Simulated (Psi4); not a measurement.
# CPO− (SMILES [O-]C#P): SVWN5/cc-pVTZ

What is the vertical singlet–triplet gap of CPO− at SVWN5/cc-pVTZ? 

The results are computed with Psi4 1.11.

## Step 1: The structure to begin with

CPO− has 3 atoms, charge -1, and is taken as a singlet. SMILES: `[O-]C#P`. The shape is that of a GFN2-xTB optimisation.

Bond lengths: O1–C2 1.191 Å, C2–P3 1.580 Å. Angles: O1–C2–P3 179.9°.

## Step 2: The energy at SVWN5/cc-pVTZ

Contents of cop.inp:

```
memory 1600 MB

molecule {
  -1 1
  O      0.777240     0.927660     0.529290
  C      0.076510     0.090600     0.052160
  P     -0.853750    -1.018250    -0.581450
  symmetry c1
  no_reorient
  no_com
}

set globals {
  basis cc-pVTZ
  puream true
  e_convergence 1e-09
  d_convergence 1e-08
  scf_type pk
  dft_radial_points 99
  dft_spherical_points 590
}

E, wfn = energy("scf", dft_functional={"name": "SVWN5", "x_functionals": {"LDA_X": {}}, "c_functionals": {"LDA_C_VWN": {}}}, return_wfn=True)
oeprop(wfn, "QUADRUPOLE", "MULLIKEN_CHARGES", "LOWDIN_CHARGES", title="SCF")
```

On the command line:

```console
psi4 -n 1 cop.inp cop.out
```

cop.out, shortened:

```text
[...]
  Running in c1 symmetry.
[...]
  Nuclear repulsion =   74.376985910853563
[...]
  Multiplicity = 1
[...]
  Nalpha       = 15
  Nbeta        = 15
[...]
    Number of basis functions: 94
[...]
   @RKS iter   1:  -452.14435728831739    9.53961e-02   1.07518e-02 ADIIS/DIIS
[...]
   @RKS iter  12:  -452.65349951200068   -4.94538e-12   3.86521e-09 DIIS
[...]
    Orbital Energies [Eh]
    ---------------------
    Doubly Occupied:
       1A    -75.745206     2A    -18.409151     3A     -9.635990
       4A     -6.008319     5A     -4.258238     6A     -4.255459
       7A     -4.255459     8A     -0.757719     9A     -0.386459
      10A     -0.221463    11A     -0.157531    12A     -0.157531
      13A     -0.093369    14A      0.025640    15A      0.025640
[...]
  @RKS Final Energy:  -452.65349951200068
   => Energetics <=
    Nuclear Repulsion Energy =             74.3769859108535627
    One-Electron Energy =                -781.5025939105989892
    Two-Electron Energy =                 289.7255591729356183
    DFT Exchange-Correlation Energy =     -35.2534506851909128
    Empirical Dispersion Energy =           0.0000000000000000
    VV10 Nonlocal Energy =                  0.0000000000000000
    Total Energy =                       -452.6534995120006784
[...]
 Multipole Moments:
 ------------------------------------------------------------------------------------
     Multipole            Electronic (a.u.)      Nuclear  (a.u.)        Total (a.u.)
 ------------------------------------------------------------------------------------
 L = 1.  Multiply by 2.5417464519 to convert [e a0] to [Debye]
 Dipole X            :         12.1721122          -11.5826416            0.5894705
 Dipole Y            :         14.5148370          -13.8117626            0.7030744
 Dipole Z            :          8.2900641           -7.8886050            0.4014590
 Magnitude           :                                                    1.0014782
 L = 2.  Multiply by 1.3450342976 to convert [e a0^2] to [Debye ang]
 Quadrupole XX       :        -80.0319448           56.4273765          -23.6045682
 Quadrupole XY       :        -70.2519138           67.3133956           -2.9385182
[...]
  Mulliken Charges: (a.u.)
   Center  Symbol    Alpha    Beta     Spin     Total
       1     O     4.14083  4.14083  0.00000 -0.28166
       2     C     3.00291  3.00291  0.00000 -0.00583
       3     P     7.85625  7.85625  0.00000 -0.71251
   Total alpha = 15.00000, Total beta = 15.00000, Total charge = -1.00000
  Lowdin Charges: (a.u.)
   Center  Symbol    Alpha    Beta     Spin     Total
       1     O     3.94042  3.94042  0.00000  0.11917
       2     C     3.36694  3.36694  0.00000 -0.73389
       3     P     7.69264  7.69264  0.00000 -0.38528
[...]
```

It took 5.7 s on 1 thread of Intel Xeon 6975P-C (Granite Rapids), shared host; peak memory 0.67 GiB.

## Step 3: The triplet: energy and forces at USVWN5/cc-pVTZ

Contents of calc.dat:

```
memory 1.6 GB

molecule {
  -1 3
  O      0.777240     0.927660     0.529290
  C      0.076510     0.090600     0.052160
  P     -0.853750    -1.018250    -0.581450
  symmetry c1
}

set basis cc-pVTZ
set reference uks
set puream true
set e_convergence 1e-09
set d_convergence 1e-08
set scf_type pk
set dft_radial_points 99
set dft_spherical_points 590
set maxiter 200

gradient("scf", dft_functional={"name": "SVWN5", "x_functionals": {"LDA_X": {}}, "c_functionals": {"LDA_C_VWN": {}}})
print_variables()
```

On the command line:

```console
psi4 -n 1 calc.dat calc.out
```

calc.out, shortened:

```text
[...]
  Running in c1 symmetry.
[...]
  Nuclear repulsion =   74.376985910853563
[...]
  Multiplicity = 3
[...]
  Nalpha       = 16
  Nbeta        = 14
[...]
    Number of basis functions: 94
[...]
   @UKS iter   1:  -452.06488072085466    1.74873e-01   9.88338e-03 ADIIS/DIIS
[...]
   @UKS iter  13:  -452.50278769463375   -1.76215e-12   7.60633e-09 DIIS
[...]
   @S^2 Observed:                2.002911543E+00
[...]
  @UKS Final Energy:  -452.50278769463375
   => Energetics <=
    Nuclear Repulsion Energy =             74.3769859108535627
    One-Electron Energy =                -781.1832204780534994
    Two-Electron Energy =                 289.5862788750528694
    DFT Exchange-Correlation Energy =     -35.2828320024866997
    Empirical Dispersion Energy =           0.0000000000000000
    VV10 Nonlocal Energy =                  0.0000000000000000
    Total Energy =                       -452.5027876946337528
[...]
 Multipole Moments:
 ------------------------------------------------------------------------------------
     Multipole            Electronic (a.u.)      Nuclear  (a.u.)        Total (a.u.)
 ------------------------------------------------------------------------------------
 L = 1.  Multiply by 2.5417464519 to convert [e a0] to [Debye]
 Dipole X            :         -0.5027479            0.7076277            0.2048798
 Dipole Y            :         -0.4974754            0.7003712            0.2028959
 Dipole Z            :          0.0000000            0.0000000            0.0000000
 Magnitude           :                                                    0.2883443
[...]
  -Total Gradient:
     Atom            X                  Y                   Z
    ------   -----------------  -----------------  -----------------
       1       -0.052109182949    -0.051825488291    -0.000000000000
       2       -0.018682729647    -0.018065058864    -0.000000000001
       3        0.070792027062     0.069890637644     0.000000000001
[...]
```

Run time: 16 s. Hardware: 1 thread of Intel Xeon 6975P-C (Granite Rapids), shared host; peak memory 0.66 GiB.

## Step 4: What came out

Level: SVWN5/cc-pVTZ.

| quantity | value |
| --- | --- |
| singlet: total energy | -452.65350 Eh |
| singlet: HOMO energy | 0.70 eV |
| singlet: LUMO energy | 5.25 eV |
| singlet: HOMO–LUMO gap (to an unbound level, set by the basis) | 4.55 eV |
| triplet: total energy | -452.50279 Eh |
| triplet: HOMO energy (highest over α and β) | 4.78 eV |
| triplet: ⟨S²⟩ | 2.003 |
| triplet: largest force on an atom | 5.115 eV/Å |
| vertical energy of the triplet above the singlet | 4.101 eV |

In words: At this shape the triplet lies 4.10 eV (396 kJ/mol) above the singlet. For an anion a state so high probably lies above electron detachment. Mulliken charges (singlet) run from -0.71 on P3 to -0.01 on C2. The HOMO (singlet) lies at positive energy, 0.70 eV, as semi-local functionals often give for anions; only total energies tell whether the electron is bound. 
